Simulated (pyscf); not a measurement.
# Concerted fragmentation: `[SiH2][Cl]` [doublet] + `[NH3]` -> `[SiH][Cl]` [singlet] + `[H][H]` + `[NH2]` [doublet]

Gas phase, doublet surface, charge 0. Bonds broken: Si1–H3, N5–H6. Bonds formed: H3–H6. PySCF, gas phase, ωB97X-D3(BJ)/def2-SVP geometries.

Transition state (Å):

```xyz
8

Si     1.7125    -0.2763    -2.1562
Cl    -0.1929    -1.1212    -2.0324
H      0.0026     0.7873     0.2182
H      2.1053    -1.0298    -3.4293
N     -0.5722     1.9010     2.0127
H     -0.0358     1.3462     0.9110
H     -0.7390     1.0354     2.5478
H     -1.5064     2.1137     1.6314
```

One imaginary mode, 1156i cm⁻¹; descent along it reached the two sides named.

```json
[
 {"bond": "Si1–H3", "change": "breaks", "reactant side (Å)": "1.492", "saddle": "3.1", "product side": "3.4"},
 {"bond": "N5–H6", "change": "breaks", "reactant side (Å)": "1.019", "saddle": "1.345", "product side": "2.471"},
 {"bond": "H3–H6", "change": "forms", "reactant side (Å)": "2.7", "saddle": "0.891", "product side": "0.763"}
]
```

Electronic energies relative to the separated reactants (kJ/mol):

```
level                   barrier  reaction energy  reverse barrier
----------------------  -------  ---------------  ---------------
ωB97X-D3(BJ)/def2-TZVP    326.9           +297.2             29.6
PBE/def2-TZVP             295.9           +297.8             -2.0
r²SCAN/def2-TZVP          319.3           +303.2             16.0
B3LYP-D3(BJ)/def2-TZVP    300.4           +281.8             18.6
PBE0-D3(BJ)/def2-TZVP     319.5           +305.6             13.9
M06-2X/def2-TZVP          327.4           +293.6             33.8
ωB97M-D3(BJ)/def2-TZVP    309.0           +280.8             28.2
HF/def2-TZVP              354.1           +251.8            102.3
```

With ωB97M-D3(BJ)/def2-TZVP energies and thermal terms (ideal gas, 1 atm, RRHO with modes under 100 cm⁻¹ raised to 100, one conformer, R ln 2 for chiral ones without a mode under 150 cm⁻¹), in kJ/mol:

```tsv
T (K)	ΔH‡	ΔG‡	ΔH	ΔG
298	287.5	310.9	+251.4	+215.0
600	293.0	332.5	+255.8	+176.1
900	298.6	351.0	+257.1	+135.9
1200	303.7	367.7	+256.4	+95.6
```

At PBE this geometry lies under the product side: in single points on another level's saddle the reverse barrier vanishes, and the forward threshold there is about the reaction energy. The same reactants have a lower exit, to H₂N–SiH₂• + HCl (barrier +54.0 kJ/mol at ωB97M-D3(BJ)/def2-TZVP, against +309.0 kJ/mol here). One saddle was located; it need not be the lowest between these sides.
